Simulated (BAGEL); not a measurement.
# C2H4F2S (SMILES FC(F)CS) at HF/6-31G(d) (density fitting with qzvpp-jkfit, spherical functions)

Aim: the energy change on altering one bond length of C2H4F2S at HF/6-31G* (density fitting with qzvpp-jkfit, spherical functions), from 2 runs. 

Program for the calculation: BAGEL 1.2.2.

29 further runs of the same task are left out: 2 that didn't finish, 27 set aside as unsound or not needed.

### Step 1. The structure to begin with

The species is C2H4F2S (9 atoms), meant as a singlet with charge 0. As SMILES, `FC(F)CS`. The coordinates come from a GFN2-xTB relaxation. This is one conformer, not always the lowest.

Bond lengths: F1–C2 1.355 Å, C2–F3 1.355 Å, C2–C4 1.518 Å, C4–S5 1.821 Å, C2–H6 1.100 Å, C4–H7 1.089 Å, C4–H8 1.090 Å, S5–H9 1.331 Å. Some angles: F1–C2–F3 106.1°, F1–C2–C4 110.7°, F3–C2–C4 110.3°, C2–C4–S5 111.1°, F1–C2–H6 107.9°, F3–C2–H6 108.2°, C4–C2–H6 113.3°, C2–C4–H7 109.3°, C2–C4–H8 110.2°, S5–C4–H7 106.5°.

### Step 2. The energy at HF/6-31G(d) (density fitting with qzvpp-jkfit, spherical functions)

Contents of job.json:

```json
{ "bagel" : [

{
  "title" : "molecule",
  "basis" : "6-31gs.json",
  "df_basis" : "qzvpp-jkfit",
  "angstrom" : "true",
  "geometry" : [
    { "atom" : "F", "xyz" : [       0.424230,      -0.379680,       1.610590 ] },
    { "atom" : "C", "xyz" : [       0.820440,      -0.248610,       0.321280 ] },
    { "atom" : "F", "xyz" : [       1.556360,      -1.350740,       0.039950 ] },
    { "atom" : "C", "xyz" : [      -0.380080,      -0.167190,      -0.604080 ] },
    { "atom" : "S", "xyz" : [      -1.224760,       1.437670,      -0.441220 ] },
    { "atom" : "H", "xyz" : [       1.479670,       0.630100,       0.257760 ] },
    { "atom" : "H", "xyz" : [      -0.042570,      -0.236570,      -1.636920 ] },
    { "atom" : "H", "xyz" : [      -1.077510,      -0.976460,      -0.386960 ] },
    { "atom" : "H", "xyz" : [      -1.555780,       1.291470,       0.839600 ] }
  ]
},

{ "title" : "hf" },

{ "title" : "print", "file" : "orbitals.molden", "orbitals" : "true" }

]}
```

The basis set 6-31G* is read from a file made from the Basis Set Exchange's data (not shown).

Run with:

```bash
$ BAGEL_NUM_THREADS=1 BAGEL job.json > job.out
```

Output:

```text
* using 1 threads per process

  ===============================================================
  ===============================================================

  *** Geometry ***

  { "atom" : "F", "xyz" : [      0.801679,     -0.717491,      3.043574 ] },
  { "atom" : "C", "xyz" : [      1.550407,     -0.469805,      0.607131 ] },
  { "atom" : "F", "xyz" : [      2.941094,     -2.552529,      0.075495 ] },
  { "atom" : "C", "xyz" : [     -0.718247,     -0.315943,     -1.141546 ] },
  { "atom" : "S", "xyz" : [     -2.314461,      2.716803,     -0.833785 ] },
  { "atom" : "H", "xyz" : [      2.796171,      1.190716,      0.487096 ] },
  { "atom" : "H", "xyz" : [     -0.080446,     -0.447053,     -3.093330 ] },
  { "atom" : "H", "xyz" : [     -2.036199,     -1.845242,     -0.731248 ] },
  { "atom" : "H", "xyz" : [     -2.939998,      2.440525,      1.586614 ] },

  Number of auxiliary basis functions:      504

  Since a DF basis is specified, we compute 2- and 3-index integrals:
    o Being stored without compression. Storage requirement is 0.027 GB

  Number of basis functions:       82
  Number of electrons      :       50

    * METHOD: MOLECULE                             0.27

  *** RHF ***

  === Nuclear Repulsion ===
   235.7734427577

      * DIIS with orbital gradients will be used.

  === RHF iteration (6-31gs.json) ===
      0       -674.25673037          0.01872691           0.08
      1       -674.38933790          0.01127505           0.08
      2       -674.44170664          0.00152547           0.08
      3       -674.44349417          0.00033191           0.07
      4       -674.44357429          0.00010207           0.07
      5       -674.44358502          0.00002522           0.08
      6       -674.44358580          0.00000749           0.08
      7       -674.44358586          0.00000239           0.08
      8       -674.44358587          0.00000108           0.08
      9       -674.44358587          0.00000043           0.08
     10       -674.44358587          0.00000016           0.08
     11       -674.44358587          0.00000007           0.08
     12       -674.44358587          0.00000002           0.08
     13       -674.44358587          0.00000001           0.08
    * SCF iteration converged.

    * Permanent dipole moment:
           (    0.118448,    -0.095736,     0.256668) a.u.

    * METHOD: HF                                   1.27

    * METHOD: PRINT                                0.02

  ===============================================================
```

It took 1.7 s on 1 thread of Arm Neoverse V1, shared host; peak memory 0.12 GiB.

### Step 3. The distorted shape at the same level

Contents of calc.json:

```json
{ "bagel" : [

{
  "title" : "molecule",
  "basis" : "6-31gs.json",
  "df_basis" : "qzvpp-jkfit",
  "angstrom" : true,
  "geometry" : [
    { "atom" : "F", "xyz" : [       1.384640,      -0.444816,       2.350873 ] },
    { "atom" : "C", "xyz" : [       1.780850,      -0.313746,       1.061563 ] },
    { "atom" : "F", "xyz" : [       2.516770,      -1.415876,       0.780233 ] },
    { "atom" : "C", "xyz" : [      -0.380080,      -0.167190,      -0.604080 ] },
    { "atom" : "S", "xyz" : [      -1.224760,       1.437670,      -0.441220 ] },
    { "atom" : "H", "xyz" : [       2.440080,       0.564964,       0.998043 ] },
    { "atom" : "H", "xyz" : [      -0.042570,      -0.236570,      -1.636920 ] },
    { "atom" : "H", "xyz" : [      -1.077510,      -0.976460,      -0.386960 ] },
    { "atom" : "H", "xyz" : [      -1.555780,       1.291470,       0.839600 ] }
  ]
},

{
  "title" : "hf"
},

{
  "title" : "print",
  "file" : "orbitals.molden",
  "orbitals" : true
}

]}
```

The basis set 6-31G* is read from a file made from the Basis Set Exchange's data (not shown).

Run with:

```bash
$ BAGEL_NUM_THREADS=1 BAGEL calc.json > calc.out
```

Output:

```text
* using 1 threads per process

  ===============================================================
  ===============================================================

  *** Geometry ***

  { "atom" : "F", "xyz" : [      2.616590,     -0.840580,      4.442506 ] },
  { "atom" : "C", "xyz" : [      3.365319,     -0.592894,      2.006063 ] },
  { "atom" : "F", "xyz" : [      4.756006,     -2.675618,      1.474427 ] },
  { "atom" : "C", "xyz" : [     -0.718247,     -0.315943,     -1.141546 ] },
  { "atom" : "S", "xyz" : [     -2.314461,      2.716803,     -0.833785 ] },
  { "atom" : "H", "xyz" : [      4.611083,      1.067627,      1.886028 ] },
  { "atom" : "H", "xyz" : [     -0.080446,     -0.447053,     -3.093330 ] },
  { "atom" : "H", "xyz" : [     -2.036199,     -1.845242,     -0.731248 ] },
  { "atom" : "H", "xyz" : [     -2.939998,      2.440525,      1.586614 ] },

  Number of auxiliary basis functions:      504

  Since a DF basis is specified, we compute 2- and 3-index integrals:
    o Being stored without compression. Storage requirement is 0.027 GB

  Number of basis functions:       82
  Number of electrons      :       50

    * METHOD: MOLECULE                             0.27

  *** RHF ***

  === Nuclear Repulsion ===
   202.7491521594

      * DIIS with orbital gradients will be used.

  === RHF iteration (6-31gs.json) ===
      0       -674.04518425          0.01980708           0.08
      1       -674.16969385          0.01363557           0.08
      2       -674.24741179          0.00198025           0.08
      3       -674.25070016          0.00095225           0.08
      4       -674.25142645          0.00025885           0.08
      5       -674.25154514          0.00009933           0.07
      6       -674.25156181          0.00003899           0.08
      7       -674.25156487          0.00001157           0.08
      8       -674.25156505          0.00000630           0.08
      9       -674.25156509          0.00000283           0.07
     10       -674.25156510          0.00000124           0.08
     11       -674.25156510          0.00000050           0.07
     12       -674.25156510          0.00000018           0.08
     13       -674.25156510          0.00000008           0.08
     14       -674.25156510          0.00000003           0.08
     15       -674.25156510          0.00000002           0.08
     16       -674.25156510          0.00000001           0.08
    * SCF iteration converged.

    * Permanent dipole moment:
           (    0.354074,    -0.263834,     0.344410) a.u.

    * METHOD: HF                                   1.49

    * METHOD: PRINT                                0.02

  ===============================================================
```

Wall time 1.9 s (1 thread of Arm Neoverse V1, shared host); peak memory 0.12 GiB.

### Step 4. Summary of results

At HF/6-31G* (density fitting with qzvpp-jkfit, spherical functions):

| quantity | value |
| --- | --- |
| first shape: total energy | -674.44359 Eh |
| first shape: dipole moment | 0.76 D |
| first shape: HOMO energy | -10.30 eV |
| first shape: LUMO energy | 4.45 eV |
| first shape: HOMO–LUMO gap | 14.75 eV |
| distorted shape: total energy | -674.25157 Eh |
| distorted shape: dipole moment | 1.42 D |
| distorted shape: HOMO energy | -8.37 eV |
| distorted shape: LUMO energy | 0.78 eV |
| distorted shape: HOMO–LUMO gap | 9.16 eV |
| energy change with the C2–C4 bond stretched from 1.518 to 2.732 Å | 5.225 eV |

One bond (distorted shape) is far stretched, which a spin-restricted single reference describes badly; a broken-symmetry solution may lie lower. With the C2–C4 bond stretched from 1.518 to 2.732 Å the energy rises by 5.23 eV (504 kJ/mol). The first shape isn't relaxed at this level, so the change isn't measured from a minimum. A restricted reference can't describe the breaking bond well at this length.
